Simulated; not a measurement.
Input file:

```yaml
crystal:
  periodic: [false, false, false]
  atoms:
    - {symbol: Sb, position_ang: [0.000000, -0.014311, 0.000000]}
    - {symbol: H, position_ang: [0.000000, 0.864355, -1.465267]}
    - {symbol: H, position_ang: [0.000000, 0.864379, 1.465253]}
basis:
  gaussian: {orbitals: def2-SVP}
total_charge: 1
correlation: {active_space: {window: {electrons: 2, orbitals: 2}, states: [{multiplicity: 2, weights: [1, 1, 1, 1, 1, 1, 1, 1, 1, 1, 1, 1, 1, 1, 1, 1, 1, 1, 1, 1, 1, 1, 1, 1, 1, 1, 1, 1, 1, 1]}]}}
```

```sh
$ dft run in.yaml --threads 1 --pin off --events-out ev --progress --plain --max-ram 2393MiB
```

Q: One thing in this input was set wrong on purpose, beside settings that are merely unusual. What is the gravest fault, and what does the program do?

A: Impossible set of states or weights. How the run ends: stopped by an error.
```
760 factors; integrals over basis functions are off by at most 1.8e-7 eV
mean field evaluation 1: about -6532.5666 eV, gradient 6.7e0 eV
mean field evaluation 2: about -6532.5695 eV, gradient 6.7e0 eV
mean field evaluation 4: about -6532.7738 eV, gradient 2.3e-1 eV
mean field evaluation 8: about -6532.7737 eV, gradient 1.9e-3 eV
mean field -6532.77367337 eV, -240.0750044231 hartree, gradient 2.1e-7 eV, S^2 0.000000; 0 other end points of the search recorded, 0 dependent functions left out
reference -6532.77367337 eV, -240.0750044231 hartree; 12, 12 occupied and 24, 24 virtual orbitals, 760 factors
Error: 2 electrons in 2 orbitals have no state of multiplicity 2
```

The run behind this (3 atoms in its input) lasted 3 s of wall time on one thread of Intel Xeon at 2.5 GHz. The host was shared with other jobs. The program was a development build.
